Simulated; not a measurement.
```xyz
12

C    -0.905   -2.631    0.400
C    -0.776   -1.501    0.015
C    -0.594   -0.130   -0.426
C     0.534    0.582    0.316
N     0.641    1.952   -0.155
H    -1.027   -3.632    0.737
H    -1.520    0.437   -0.287
H    -0.384   -0.123   -1.502
H     1.455   -0.009    0.210
H     0.292    0.603    1.382
H     1.291    2.476    0.414
H     0.993    1.976   -1.104
```

The species carries charge 0 and has multiplicity 1.

Task: List the ωB97M-V/def2-TZVPP orbital energies in eV (the Gaussian-basis code of the program). (Estimate.)

Result: The calculation gave: Occupied: -394.23, -282.24, -281.97, -281.45, -281.09, -27.69, -24.84, -22.76, -20.19, -17.43, -16.58, -16.08, -15.06, -13.99, -13.51, -12.61, -10.05, -9.96, -9.51. Lowest empty: 2.35, 3.16, 3.36, 3.58, 3.67, 3.79, 4.33, 4.99.

Wall-clock time of a run on this molecule (12 atoms): wB97M-V/def2-TZVPP single point, 15 s. It ran on 4 threads of Arm Neoverse N1. The host was shared, and the program was a development build.
